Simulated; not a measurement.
C₃H₇F, SMILES `CCCF` at its PBE0-D4/def2-TZVP geometry, where that method's forces vanish. Total charge 0; spin multiplicity 1.

```xyz
11

C    -0.0842   -0.6091    1.1315
C    -0.5991    0.1471   -0.0807
C     0.4952    0.5559   -1.0329
F     1.1324   -0.5644   -1.5461
H     0.4418   -1.5162    0.8288
H    -0.9030   -0.8993    1.7928
H     0.6122    0.0034    1.7110
H    -1.3290   -0.4589   -0.6269
H    -1.1209    1.0592    0.2306
H     1.2571    1.1599   -0.5277
H     0.0976    1.1225   -1.8803
```

Q: What forces (eV/Å) does PBE-D4/def2-TZVPP give on these atoms in the Gaussian-basis code of the program? (Best estimate.)

A: The calculation gave: 
```
C1  -0.012 -0.011  0.031
C2  -0.025  0.015  0.030
C3  -0.179  0.284  0.113
F4   0.328 -0.546 -0.267
H5   0.106 -0.183 -0.049
H6  -0.150 -0.065  0.140
H7   0.139  0.114  0.120
H8  -0.158 -0.111 -0.112
H9  -0.120  0.181  0.057
H10  0.165  0.163  0.123
H11 -0.094  0.158 -0.187
```

Wall-clock times of runs on this molecule (11 atoms): PBE-D4/def2-TZVPP single point, 1.7 s; PBE0-D4/def2-TZVP vibrational analysis, 71 s. They ran on 4 threads of Intel Xeon Platinum 8175M. The hosts were shared with other jobs. The program was a development build.
